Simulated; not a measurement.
The input, for the program:

```yaml
crystal:
  periodic: [false, false, false]
  atoms:
    - {symbol: B, position_ang: [0.000000, 0.000000, 0.000000]}
    - {symbol: B, position_ang: [0.000000, 0.000000, 2.663000]}
basis:
  gaussian: {orbitals: cc-pVTZ}
total_charge: 1
magnetization: {spin_polarized: false, initial_magnetization: 1}
correlation: {method: fic_mrcisd_q, electrons: outside_noble_gas, active_space: {window: {electrons: 3, orbitals: 3}, states: [{multiplicity: 2, irrep: T2g, weights: [1]}]}}
scf: {lower_state_search: off}
```

```sh
$ dft run in.yaml --threads 1 --pin off --events-out ev --progress --plain --max-ram 2393MiB
```

(1) How does this run end?

Results:

(1) Stopped by an error. The input was made wrong on purpose (irrep not in the group), so the run isn't a sound calculation of what was asked.
```
these checks for a lower state are left out or cut short: stability, starts, cluster_reference, orbital_swaps, neighbouring_geometries, increment
684 factors; integrals over basis functions are off by at most 1.7e-7 eV
mean field evaluation 1: about -1328.1828 eV, gradient 2.5e0 eV
mean field evaluation 2: about -1328.1827 eV, gradient 2.5e0 eV
mean field evaluation 4: about -1328.2692 eV, gradient 2.8e-1 eV
mean field evaluation 8: about -1328.2697 eV, gradient 2.7e-6 eV
mean field -1328.26965779 eV, -48.8130095901 hartree, gradient 1.9e-6 eV, S^2 0.750000; 0 other end points of the search recorded, 0 dependent functions left out
reference -1328.26965779 eV, -48.8130095901 hartree; 5, 4 occupied and 55, 56 virtual orbitals, 684 factors
Error: the irrep T2g is not accepted for these orbitals, which take Ag, B3u, B2u, B1g, B1u, B2g, B3g, Au, or 1 to 8
```

Cost: the run behind this (2 atoms in its input) lasted 0.27 s of wall time on one thread of Arm Neoverse V1. The host was shared with other jobs. The program was a development build.
